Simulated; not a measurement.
Reaction (atomization): `CNC(O)(F)F` → 2 C• + 2 F• + 5 H• + N• + O•

Gas-phase electronic energies from the program, PBE0-D4/def2-TZVP geometries. CCSD(T)/CBS adds triple-zeta CCSD(T) − MP2 to the extrapolated MP2 energy (def2 sets, frozen cores). This one scheme is used for every species, atoms too. Functionals use def2-TZVPP. HSE06 is defined as in plane-wave codes. Open shells (•) are unrestricted, without spin–orbit coupling. Spin–orbit coupling would lower the free atoms: a little for C, F, O. One conformer a species, not always the lowest.

```tsv
level	ΔE (kcal/mol)
r2SCAN0-D4	994.9
ωB97X-V	1022.1
PBE	1049.1
HSE06	1019.5
CAM-B3LYP	1022.2
CCSD/def2-TZVPP	969.1
MP2/def2-QZVPP	1033.2
MP2/CBS(def2)	1045.4
```

**Question.** What does CCSD(T)/CBS give? (Best estimate.)

**Answer.** The calculation gave: +1017.3 kcal/mol. The listed levels differ from it by -22.4, 4.8, 31.8, 2.2, 4.9, -48.2, 15.9, 28.1 kcal/mol.

Largest T1 diagnostic among the species: 0.011.

Leaving LDA and LC-ωPBE aside and taking each functional with its dispersion term where it has one, the values, not all of them listed here, spread over 83.1 kcal/mol, from BHLYP-D4 to PBE-D4. LDA lies +160.5 kcal/mol from PBE without D4, its usual overbinding. At CCSD(T), def2-SVP lies −53.8 kcal/mol from the extrapolated value and def2-TZVPP −29.6 kcal/mol: correlation converges slowly with the basis, and small sets miss more of it in the bonded molecule than in its fragments. In def2-TZVPP, CCSD(T) changes the Hartree–Fock value by +295.5 kcal/mol (the triples alone add +18.6 kcal/mol) and MP2 changes it by +323.5 kcal/mol; breaking electron pairs costs correlation energy, which Hartree–Fock lacks.

For atomizations the MP2-based limit and the directly extrapolated one differ by several kJ/mol either way, and by 10 to 25 for some Ge, Se and Sn compounds, so smaller differences from it don't rank the levels.

Wall-clock times of runs on species here (11 atoms): LC-wPBE/def2-TZVPP single point, 2.6 s; BHLYP-D4/def2-TZVPP single point, 3.2 s; r2SCAN0-D4/def2-TZVPP single point, 5.5 s; CCSD(T)/def2-SVP single point, 10 s; PBE0-D4/def2-TZVP relaxation, 37 s; CCSD(T)/def2-TZVPP single point, 5.2 min. They ran on 4 threads of Arm Neoverse V1 (where recorded). Some hosts were shared with other jobs. The program was a development build.
